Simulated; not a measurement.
Results of PBE (PAW) for chalcopyrite AgAlSe2.

Settings: plane-wave cutoff 520 eV, 8×8×8 k mesh, Fermi–Dirac smearing 0.01 eV, no spin polarisation, scalar-relativistic PAW data made under PBE.

Computed points:

| V (Å³/atom) | E − E_lowest (meV/atom) |
|---|---|
| 24.255 | 7.17 |
| 24.760 | 1.72 |
| 25.265 | 0.00 |
| 25.771 | 1.61 |
| 26.276 | 6.19 |

### Question
What bulk modulus B0 and pressure derivative B′ does a third-order Birch–Murnaghan fit give?

### Answer
V0 = 25.263 Å³/atom, B0 = 52.7 GPa, B′ = 4.8 (fit to the energies at full precision).

Shape and atoms are relaxed at each volume.

Note: the volume lies 6 % above that of the published cell; the bulk modulus comes from volumes at which shape and atoms were relaxed.

The computed numbers hold no vibrational or temperature effects.
